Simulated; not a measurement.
**SiH2 (SMILES [H][Si][H]) at 6 levels**

We compute a comparison of 6 runs (UB3LYP/3-21G, CAM-B3LYP/cc-pVDZ, UPBE/cc-pVDZ, UPBE0/cc-pVDZ, UMP2/3-21G, CCSD(T)/3-21G) of SiH2. 

The calculation is run with an electronic-structure code.

61 further runs of the same task are left out: 61 set aside as unsound or not needed.

### 1 The molecule

SiH2 has 3 atoms, charge 0, and is taken as a singlet. As SMILES, `[H][Si][H]`. The H3–Si1 distance was set to 1.856 Å, away from the relaxed value.

Bond lengths: Si1–H2 1.486 Å. A long bond or contact: Si1–H3 1.856 Å.

### 2 A single-point energy at UB3LYP/3-21G (run 1)

run.yaml reads:

```yaml
basis:
  gaussian:
    orbitals: 3-21G.json
crystal:
  periodic: [false, false, false]
  atoms:
    - {symbol: Si, position_ang: [0.285369, -0.017242, -0.899181]}
    - {symbol: H, position_ang: [1.390379, -0.029092, 0.093929]}
    - {symbol: H, position_ang: [-1.115450, 0.028170, 0.318290]}
magnetization:
  spin_polarized: true
hamiltonian:
  xc: {name: B3LYP}
accuracy: high
```

The basis set 3-21G is read from a file made from the Basis Set Exchange's data (not shown).

On the command line:

```sh
$ dft run run.yaml --threads 1 --pin off --max-ram 2610MiB --events-out events.jsonl --progress --plain --runs-dir runs
```

What it wrote:

```text
Warning: RAYON_NUM_THREADS=1 ignored (pool sized by the plan → 1); use --threads N
Functional definition: B3LYP
  name "B3LYP"
  parameter a0 = 0.2
  parameter ax = 0.72
  parameter ac = 0.81
  exchange = (1 - a0 - ax)*slater_x + ax*b88_x + a0*exact_x
  correlation = (1 - ac)*vwn_rpa_c + ac*lyp_c
328 factors; integrals over basis functions are off by at most 3.9e-9 eV
mean field evaluation 1: about -7865.8641 eV, gradient 4.2e0 eV
mean field evaluation 2: about -7865.9572 eV, gradient 2.5e0 eV
mean field evaluation 4: about -7866.0241 eV, gradient 4.8e-2 eV
mean field evaluation 8: about -7866.0178 eV, gradient 6.4e-5 eV
mean field evaluation 16: about -7865.4675 eV, gradient 2.6e0 eV
mean field -7866.01776801 eV, -289.0708211960 hartree, gradient 1.8e-8 eV, S^2 0.000000; 1 other end points of the search recorded, 0 dependent functions left out
reference -7866.01779541 eV, -289.0708222030 hartree; 8, 8 occupied and 9, 9 virtual orbitals, 328 factors
Total energy: -7866.01779541 eV, -289.0708222030 hartree
```

Wall time 0.94 s (1 thread of Arm Neoverse V1, shared host); peak memory 0.099 GiB.

### 3 The energy at CAM-B3LYP/cc-pVDZ (run 2)

job.yaml reads:

```yaml
crystal:
  periodic: [false, false, false]
  atoms:
    - {symbol: Si, position_ang: [0.285369, -0.017242, -0.899181]}
    - {symbol: H, position_ang: [1.390379, -0.029092, 0.093929]}
    - {symbol: H, position_ang: [-1.115450, 0.028170, 0.318290]}
basis:
  gaussian:
    orbitals: cc-pVDZ
hamiltonian:
  xc: {name: CAM-B3LYP}
accuracy: high
```

On the command line:

```sh
$ dft run job.yaml --threads 1 --pin off --max-ram 2610MiB --events-out events.jsonl --progress --plain --runs-dir runs
```

What it wrote:

```text
Warning: RAYON_NUM_THREADS=1 ignored (pool sized by the plan → 1); use --threads N
Functional definition: CAM-B3LYP
  name "CAM-B3LYP"
  parameter alpha = 0.19
  parameter beta = 0.46
  parameter omega = 0.33/bohr
  parameter ac = 0.81
  exchange = (1 - alpha - beta)*b88_x + beta*b88_x_sr(omega) + alpha*exact_x + beta*exact_x_lr(omega)
  correlation = (1 - ac)*vwn5_c + ac*lyp_c
548 factors; integrals over basis functions are off by at most 3.9e-9 eV
185 factors; integrals over basis functions are off by at most 2.0e-9 eV
mean field evaluation 1: about -7907.0781 eV, gradient 6.3e0 eV
mean field evaluation 2: about -7907.2508 eV, gradient 2.2e0 eV
mean field evaluation 4: about -7907.2734 eV, gradient 4.0e-1 eV
mean field evaluation 8: about -7907.2707 eV, gradient 1.4e-2 eV
mean field evaluation 16: about -7907.2707 eV, gradient 2.0e-7 eV
mean field -7907.27071061 eV, -290.5868388743 hartree, gradient 4.1e-8 eV, S^2 0.000000; 0 other end points of the search recorded, 0 dependent functions left out
reference -7907.27072448 eV, -290.5868393840 hartree; 8, 8 occupied and 20, 20 virtual orbitals, 548 factors
Total energy: -7907.27072448 eV, -290.5868393840 hartree
```

Wall time 1.1 s (1 thread of Arm Neoverse V1, shared host).

Runs 3 to 4 aren't shown in full; the table further down has their settings and results.

### 4 A single-point energy at UMP2/3-21G (run 5)

input.yaml reads:

```yaml
crystal:
  periodic: [false, false, false]
  atoms:
    - {symbol: Si, position_ang: [0.285369, -0.017242, -0.899181]}
    - {symbol: H, position_ang: [1.390379, -0.029092, 0.093929]}
    - {symbol: H, position_ang: [-1.115450, 0.028170, 0.318290]}
basis:
  gaussian:
    orbitals: 3-21G.json
magnetization:
  spin_polarized: true
correlation:
  method: mp2
  frozen_orbitals: {H: 0, Si: 5}
accuracy: high
```

The basis set 3-21G is read from a file made from the Basis Set Exchange's data (not shown).

On the command line:

```sh
$ dft run input.yaml --threads 1 --pin off --max-ram 2610MiB --events-out events.jsonl --progress --plain --runs-dir runs
```

What it wrote:

```text
Warning: RAYON_NUM_THREADS=1 ignored (pool sized by the plan → 1); use --threads N
Functional definition: HF
  name "HF"
  exchange = exact_x
  correlation = 0
328 factors; integrals over basis functions are off by at most 3.9e-9 eV
mean field evaluation 1: about -7849.3208 eV, gradient 3.9e0 eV
mean field evaluation 2: about -7849.3204 eV, gradient 3.9e0 eV
mean field evaluation 4: about -7849.5074 eV, gradient 2.7e-1 eV
mean field evaluation 8: about -7849.5087 eV, gradient 3.3e-7 eV
mean field evaluation 16: about -7849.5468 eV, gradient 1.3e-1 eV
mean field evaluation 32: about -7849.5087 eV, gradient 1.0e-8 eV
mean field -7849.54951035 eV, -288.4656238895 hartree, gradient 1.7e-8 eV, S^2 0.278749; 4 other end points of the search recorded, 0 dependent functions left out
5 core orbitals not correlated: weight in the atoms' cores, before any rotation towards them, 1.000 or more for the frozen orbitals, at most 0.000 for the correlated occupied ones
reference -7849.54951035 eV, -288.4656238895 hartree; 3, 3 occupied and 9, 9 virtual orbitals, 328 factors
second order -1.19225204 eV of doubles, -0.00000000 eV of singles
Total energy: -7850.74176239 eV, -288.5094383438 hartree
```

Run time: 0.16 s. Hardware: 1 thread of Arm Neoverse V1, shared host.

### 5 A single-point energy at CCSD(T)/3-21G (run 6)

in.yaml reads:

```yaml
crystal:
  periodic: [false, false, false]
  atoms:
    - {symbol: Si, position_ang: [0.285369, -0.017242, -0.899181]}
    - {symbol: H, position_ang: [1.390379, -0.029092, 0.093929]}
    - {symbol: H, position_ang: [-1.115450, 0.028170, 0.318290]}
basis:
  gaussian: {orbitals: 3-21G.json}
correlation: {method: ccsd_t, frozen_orbitals: {H: 0, Si: 5}}
accuracy: high
scf: {omitted_lower_state_checks: [cluster_reference, increment]}
```

The basis set 3-21G is read from a file made from the Basis Set Exchange's data (not shown).

On the command line:

```sh
$ dft run in.yaml --threads 1 --pin off --max-ram 2610MiB --events-out events.jsonl --progress --plain --runs-dir runs
```

What it wrote:

```text
Warning: RAYON_NUM_THREADS=1 ignored (pool sized by the plan → 1); use --threads N
[... 11 lines left out ...]
5 core orbitals not correlated: weight in the atoms' cores, before any rotation towards them, 1.000 or more for the frozen orbitals, at most 0.000 for the correlated occupied ones
[... 23 lines left out ...]
Total energy: -7851.43548462 eV, -288.5349321658 hartree
Checks for a lower state left out: cluster_reference, increment
```

Wall time 0.16 s (1 thread of Arm Neoverse V1, shared host).

### 6 The series

```
run              level  frozen core orbitals  energy (Eh)  wall time
  1       UB3LYP/3-21G                     –  -289.070822     0.94 s
  2  CAM-B3LYP/cc-pVDZ                     –  -290.586839      1.1 s
  3       UPBE/cc-pVDZ                     –  -290.430152      1.5 s
  4      UPBE0/cc-pVDZ                     –  -290.457979      5.7 s
  5         UMP2/3-21G                     5  -288.509438     0.16 s
  6      CCSD(T)/3-21G                     5  -288.534932     0.16 s
```

### 7 Results

| quantity | value |
| --- | --- |
| run 6: total energy | -288.53493 Eh |
| run 6: correlation energy (5 core orbitals frozen) | -70.8 mEh |
| run 6: (T) correction | -0.72 mEh |
| run 6: T1 diagnostic | 0.014 |

What this shows: Totals of different functionals can't be ranked against each other. In run 6 the log says that unrestricted orbitals would lower the reference, so the values rest on an unstable closed-shell determinant (other closed-shell runs at this shape may share the fault). Spin contamination of the reference: run 5 ⟨S²⟩ = 0.28. All runs together took 9.6 s, the longest 5.7 s.
